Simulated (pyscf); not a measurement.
O=Sn=S + H₂ -> O=Sn: [singlet] + H₂S, a concerted two-bond exchange (singlet surface; S–Sn, H–H broken, H–S, H–S formed). Structures and frequencies: ωB97X-D3(BJ)/def2-SVP in PySCF. Energies in kJ/mol from the separated reactants.

Small-basis levels: PySCF, no dispersion term, spherical d functions. AM1 to PM7: differences of heats of formation from MOPAC, which are fitted to 298 K values and so differ in kind from electronic energies by zero-point and thermal terms. Cost: rough CPU time at the saddle relative to B3LYP/6-31G*+LANL2DZ, from one job on a shared machine.

```
level                    barrier  reaction energy        cost
-----------------------  -------  ---------------  ----------
HF/6-31G*+LANL2DZ          177.1           -150.8        0.10
MP2/6-31G*+LANL2DZ           [?]           -131.0         0.1
SVWN5/6-31G*+LANL2DZ        84.8            -97.9         0.8
B3LYP/6-31G*+LANL2DZ       134.7           -109.0           1
M06-2X/6-31G*+LANL2DZ        [?]           -100.0           2
B3LYP/6-311+G**+LANL2DZ    110.2           -131.6           2
PBE/def2-SVP                96.5           -105.6           3
AM1                        -66.0           -235.0           –
PM7                         78.2             -3.5           –
ωB97M-D3(BJ)/def2-TZVP       [?]           -112.5           –
```

Q: What belongs in the gaps?

A: 
- MP2/6-31G*+LANL2DZ, barrier: 160.5
- M06-2X/6-31G*+LANL2DZ, barrier: 149.0
- ωB97M-D3(BJ)/def2-TZVP, barrier: 140.2

Against the last row the barrier runs from -206.2 (AM1) to +36.9 kJ/mol (HF/6-31G*+LANL2DZ). At AM1 this geometry lies under one side, so the entry may be no barrier of that level: it is a single point on another level's saddle. ωB97M-D3(BJ)/def2-TZVP has limits of its own. On the product side the descent ends in a complex (not fully relaxed), 25.4 kJ/mol under the separated species and 264.6 kJ/mol under the saddle at ωB97X-D3(BJ)/def2-TZVP. At ωB97X-D3(BJ)/def2-TZVP the barrier from the zero used here is 159.0 kJ/mol. One saddle was located; it need not be the lowest between these sides. In the def2 sets elements past Kr carry core potentials, without spin-orbit coupling.
